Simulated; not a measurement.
System: rutile TiO2. Method: rVV10 (plane waves, PAW).

Numerical settings: plane-wave cutoff 520 eV, 8×8×12 k mesh (along the axes of the cell as run), Fermi–Dirac smearing 0.01 eV, no spin polarisation, scalar-relativistic PAW data made under PBE.

The cell is scaled about its equilibrium volume:

Shape and atoms are relaxed at each volume within the rutile symmetry (P4₂/mnm), so a polar distortion, to which stretched rutile TiO2 is prone under such functionals, is shut out.

| V (Å³/atom) | P (GPa) | direct gap at Γ (eV) | c (Å) | a (Å) |
|---|---|---|---|---|
| 10.299 | 9.44 | 1.828 | 2.957 | 4.571 |
| 10.513 | 4.44 | 1.804 | 2.970 | 4.609 |
| 10.728 | 0.00 | 1.787 | 2.981 | 4.647 |
| 10.942 | -3.92 | 1.778 | 2.992 | 4.685 |
| 11.157 | -7.36 | 1.776 | 3.001 | 4.723 |

The gap at Γ does not follow one straight line over these volumes.

The program is an electronic-structure code.
